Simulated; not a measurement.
Input file:

```yaml
crystal:
  periodic: [false, false, false]
  atoms:
    - {symbol: W, position_ang: [0.000000, 0.000000, 0.000000]}
    - {symbol: H, position_ang: [0.000000, 0.000000, 1.689971]}
basis:
  gaussian: {orbitals: def2-TZVPP}
magnetization: {spin_polarized: true, initial_magnetization: 1}
hamiltonian: {xc: {name: BLYP}}
```

```sh
$ dft run in.yaml --threads 1 --pin off --events-out ev --progress --plain --max-ram 2393MiB
```

Task: Roughly how long does this take on 1 thread of Intel Xeon 6975P-C, shared host, and how much host memory?

Result: 14 s wall and 0.18 GiB.

```
394 factors; their error is unknown
mean field evaluation 1: about -1830.1745 eV, gradient 2.5e1 eV
mean field evaluation 2: about -1820.5356 eV, gradient 4.3e1 eV
mean field evaluation 4: about -1835.1814 eV, gradient 1.0e1 eV
mean field evaluation 8: about -1835.8234 eV, gradient 6.8e0 eV
mean field evaluation 16: about -1836.3893 eV, gradient 7.1e-3 eV
mean field evaluation 32: about -1836.3846 eV, gradient 1.3e-5 eV
mean field evaluation 64: about -1834.6182 eV, gradient 1.1e-4 eV
mean field evaluation 96: about -1836.3843 eV, gradient 1.2e-3 eV
mean field evaluation 128: about -1835.9581 eV, gradient 3.2e0 eV
mean field evaluation 160: about -1836.2532 eV, gradient 3.3e-1 eV
mean field evaluation 192: about -1836.0846 eV, gradient 3.6e-1 eV
mean field -1836.38457399 eV, -67.4858883479 hartree, gradient 7.2e-6 eV, S^2 2.443393; 12 other end points of the search recorded, 0 dependent functions left out
reference -1836.38480700 eV, -67.4858969109 hartree; 8, 7 occupied and 62, 63 virtual orbitals, 394 factors
Total energy: -1836.38480700 eV, -67.4858969109 hartree
```
